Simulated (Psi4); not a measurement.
# C3H8S (SMILES CCCS) at r2SCAN/def2-SVP

What is the energy change on altering one bond length of C3H8S at r2SCAN/def2-SVP? 

Program for the calculation: Psi4 1.11.

2 further runs of the same task are left out: 2 set aside as unsound or not needed.

### 1 The molecule

C3H8S has 12 atoms, charge 0, and is taken as a singlet. As SMILES, `CCCS`. The coordinates come from a PBE0-D4/def2-TZVP relaxation. This is one conformer, not always the lowest.

Bond lengths: C1–C2 1.517 Å, C2–C3 1.519 Å, C3–S4 1.814 Å, C1–H5 1.094 Å, C1–H6 1.092 Å, C1–H7 1.092 Å, C2–H8 1.097 Å, C2–H9 1.094 Å, C3–H10 1.092 Å, C3–H11 1.093 Å, S4–H12 1.342 Å. Some angles: C1–C2–C3 113.9°, C2–C3–S4 115.3°, C1–C2–H8 109.5°, C1–C2–H9 109.9°, C3–C2–H8 107.6°, C3–C2–H9 109.0°, C2–C1–H5 111.2°, C2–C1–H6 111.2°, C2–C1–H7 111.1°, C2–C3–H10 110.3°.

### 2 Energy and gradient at r2SCAN/def2-SVP

The input, job.in:

```
memory 1600 MB

molecule m {
  0 1
  C
  C 1 R2
  C 2 R3 1 A3
  S 3 R4 2 A4 1 D4
  H 1 R5 2 A5 3 D5
  H 1 R6 5 A6 2 D6
  H 1 R7 6 A7 5 D7
  H 2 R8 1 A8 7 D8
  H 2 R9 8 A9 3 D9
  H 3 R10 2 A10 9 D10
  H 3 R11 10 A11 2 D11
  H 4 R12 3 A12 10 D12

  R2 = 1.517295
  R3 = 1.519274
  A3 = 113.92492
  R4 = 1.814052
  A4 = 115.29223
  D4 = 66.08452
  R5 = 1.094278
  A5 = 111.20911
  D5 = 56.51185
  R6 = 1.092476
  A6 = 108.02647
  D6 = 122.3277
  R7 = 1.091798
  A7 = 107.43644
  D7 = -115.90516
  R8 = 1.096588
  A8 = 109.46865
  D8 = 55.91889
  R9 = 1.094164
  A9 = 106.68341
  D9 = -116.83234
  R10 = 1.092475
  A10 = 110.29894
  D10 = 60.16983
  R11 = 1.092713
  A11 = 106.90431
  D11 = -120.98099
  R12 = 1.341554
  A12 = 97.57029
  D12 = 167.2336
  symmetry c1
  no_reorient
  no_com
}

set basis def2-SVP
set puream true
set e_convergence 1e-09
set d_convergence 1e-08
set scf_type pk
set dft_radial_points 99
set dft_spherical_points 590

result, w = gradient("r2scan", return_wfn=True)
oeprop(w, "MULLIKEN_CHARGES", "LOWDIN_CHARGES", "MAYER_INDICES", title="R2SCAN")
```

On the command line:

```
$ psi4 -n 1 job.in job.out
```

job.out (excerpt; [...] marks lines left out):

```text
[...]
  Running in c1 symmetry.
[...]
  Nuclear repulsion =  167.166500363860990
[...]
  Multiplicity = 1
[...]
  Nalpha       = 21
  Nbeta        = 21
[...]
    Number of basis functions: 100
[...]
   @RKS iter   1:  -516.59423802642959   -1.82739e-02   8.58375e-03 ADIIS/DIIS
[...]
   @RKS iter  12:  -517.00746995410600   -8.41283e-12   5.66614e-09 DIIS
[...]
    Orbital Energies [Eh]
    ---------------------
    Doubly Occupied:
       1A    -88.508884     2A    -10.076326     3A    -10.051081
       4A    -10.041766     5A     -7.843034     6A     -5.794479
       7A     -5.790622     8A     -5.783016     9A     -0.773544
      10A     -0.698573    11A     -0.621365    12A     -0.542215
      13A     -0.443859    14A     -0.424843    15A     -0.384762
      16A     -0.379962    17A     -0.332207    18A     -0.318425
      19A     -0.312929    20A     -0.291093    21A     -0.206805
[...]
  @RKS Final Energy:  -517.00746995410600
   => Energetics <=
    Nuclear Repulsion Energy =            167.1665003638609903
    One-Electron Energy =               -1040.2852351205299328
    Two-Electron Energy =                 400.9518429643349009
    DFT Exchange-Correlation Energy =     -44.8405781617720436
    Empirical Dispersion Energy =           0.0000000000000000
    VV10 Nonlocal Energy =                  0.0000000000000000
    Total Energy =                       -517.0074699541059999
[...]
 Multipole Moments:
 ------------------------------------------------------------------------------------
     Multipole            Electronic (a.u.)      Nuclear  (a.u.)        Total (a.u.)
 ------------------------------------------------------------------------------------
 L = 1.  Multiply by 2.5417464519 to convert [e a0] to [Debye]
 Dipole X            :          3.8833294           -4.4174553           -0.5341258
 Dipole Y            :         -4.7447096            5.0390176            0.2943080
 Dipole Z            :          3.0343352           -3.2807890           -0.2464538
 Magnitude           :                                                    0.6577591
[...]
  -Total Gradient:
     Atom            X                  Y                   Z
    ------   -----------------  -----------------  -----------------
       1        0.000300450652    -0.000640750941    -0.002845457222
       2        0.000582893360     0.002506159139     0.002686079037
       3       -0.000952242535    -0.002858250825     0.001476036483
       4       -0.007712140324     0.003334913223    -0.004089208784
       5        0.004634381574     0.003021820151     0.002419625083
       6       -0.005222061214     0.002549503533     0.002150110381
       7        0.000271282271    -0.005504634724     0.002512536728
       8        0.004874894316    -0.003021762327    -0.002172314845
       9       -0.004888723131    -0.003347433451    -0.002455821557
      10        0.000624927256    -0.000142209102    -0.006211594235
      11        0.006029198573     0.003320688094     0.001605484689
      12        0.001146980173     0.000913285524     0.004726513618
[...]
  Mulliken Charges: (a.u.)
   Center  Symbol    Alpha    Beta     Spin     Total
       1     C     3.03699  3.03699  0.00000 -0.07397
       2     C     3.01587  3.01587  0.00000 -0.03174
       3     C     3.07849  3.07849  0.00000 -0.15697
       4     S     8.06757  8.06757  0.00000 -0.13514
       5     H     0.48516  0.48516  0.00000  0.02968
       6     H     0.48464  0.48464  0.00000  0.03072
       7     H     0.47898  0.47898  0.00000  0.04203
       8     H     0.48362  0.48362  0.00000  0.03275
       9     H     0.48105  0.48105  0.00000  0.03790
      10     H     0.46143  0.46143  0.00000  0.07714
      11     H     0.46549  0.46549  0.00000  0.06903
[...]
```

It took 58 s on 1 thread of AMD EPYC 9R45 (Zen 5), shared host; peak memory 0.81 GiB.

### 3 The distorted shape, same level

The input, job.dat:

```
memory 1600 mb

molecule {
  0 1
  C     -1.325149    -0.388900     0.272633
  C      0.003351    -0.734500     0.919033
  C      1.138751     0.196900     0.529733
  S      0.968851     1.908800     1.105333
  H     -1.199600    -0.359800    -1.363700
  H     -1.682549     0.589600     0.601733
  H     -2.091349    -1.121700     0.533333
  H      0.295751    -1.751700     0.632133
  H     -0.100749    -0.733000     2.008233
  H      2.075751    -0.138900     0.980033
  H      1.290551     0.203100    -0.552367
  H     -0.016249     2.278200     0.272933
  units angstrom
  symmetry c1
  no_reorient
  no_com
}

set globals {
  basis def2-SVP
  puream true
  e_convergence 1e-09
  d_convergence 1e-08
  scf_type pk
  dft_radial_points 99
  dft_spherical_points 590
}

e_tot = gradient('r2scan')
```

On the command line:

```
$ psi4 job.dat job.out -n 1
```

job.out (excerpt; [...] marks lines left out):

```text
[...]
  Running in c1 symmetry.
[...]
  Nuclear repulsion =  165.495092088764380
[...]
  Multiplicity = 1
[...]
  Nalpha       = 21
  Nbeta        = 21
[...]
    Number of basis functions: 100
[...]
   @RKS iter   1:  -516.47209413095914   -3.97770e-02   8.82814e-03 DIIS/ADIIS
[...]
   @RKS iter  12:  -516.93654815122727   -1.36424e-11   8.09793e-09 DIIS
[...]
    Orbital Energies [Eh]
    ---------------------
    Doubly Occupied:
       1A    -88.510846     2A    -10.084705     3A    -10.078688
       4A    -10.059915     5A     -7.844998     6A     -5.796428
       7A     -5.792560     8A     -5.785022     9A     -0.776213
      10A     -0.697999    11A     -0.618017    12A     -0.538814
      13A     -0.445439    14A     -0.430286    15A     -0.385295
      16A     -0.365854    17A     -0.339029    18A     -0.320184
      19A     -0.295775    20A     -0.280504    21A     -0.209251
[...]
  @RKS Final Energy:  -516.93654815122727
   => Energetics <=
    Nuclear Repulsion Energy =            165.4950920887643804
    One-Electron Energy =               -1036.8157810876925851
    Two-Electron Energy =                 399.0865668873006484
    DFT Exchange-Correlation Energy =     -44.7024260395997999
    Empirical Dispersion Energy =           0.0000000000000000
    VV10 Nonlocal Energy =                  0.0000000000000000
    Total Energy =                       -516.9365481512272709
[...]
  -Total Gradient:
     Atom            X                  Y                   Z
    ------   -----------------  -----------------  -----------------
       1       -0.012448807590     0.002340595897     0.061195054002
       2        0.001133064976    -0.002380028473     0.018129511863
       3        0.001136212485     0.000247855808    -0.002577095863
       4       -0.002929796477    -0.005691149666    -0.006219876428
       5        0.007074584138     0.000933483927    -0.086525801980
       6        0.001193140658    -0.007905516764     0.006814392371
       7        0.004659199124     0.005378355698     0.007540765028
       8       -0.001312975980     0.005552817423     0.000728997187
       9        0.003495959139    -0.000950518215    -0.007246605726
      10       -0.005427517017     0.001935628771    -0.002617303999
      11       -0.000203993732     0.001276577902     0.006648267505
      12        0.003479006588    -0.000985418005     0.003754035503
[...]
```

It took 63 s on 1 thread of AMD EPYC 9R45 (Zen 5), shared host; peak memory 0.81 GiB.

### 4 What came out

Level: r2SCAN/def2-SVP.

| quantity | value |
| --- | --- |
| first shape: total energy | -517.00747 Eh |
| first shape: dipole moment | 1.67 D |
| first shape: HOMO energy | -5.63 eV |
| first shape: LUMO energy | 0.59 eV |
| first shape: HOMO–LUMO gap | 6.22 eV |
| first shape: largest force on an atom | 0.481 eV/Å |
| distorted shape: total energy | -516.93655 Eh |
| distorted shape: dipole moment | 1.36 D |
| distorted shape: HOMO energy | -5.69 eV |
| distorted shape: LUMO energy | -0.78 eV |
| distorted shape: HOMO–LUMO gap | 4.91 eV |
| distorted shape: largest force on an atom | 4.464 eV/Å |
| energy change with the C1–H5 bond stretched from 1.094 to 1.641 Å | 1.930 eV |

In words: With the C1–H5 bond stretched from 1.094 to 1.641 Å the energy rises by 1.93 eV (45 kcal/mol). The first shape isn't relaxed at this level, so the change isn't measured from a minimum. The largest force (first shape) is 0.48 eV/Å: the shape isn't a stationary point for this species at this level.
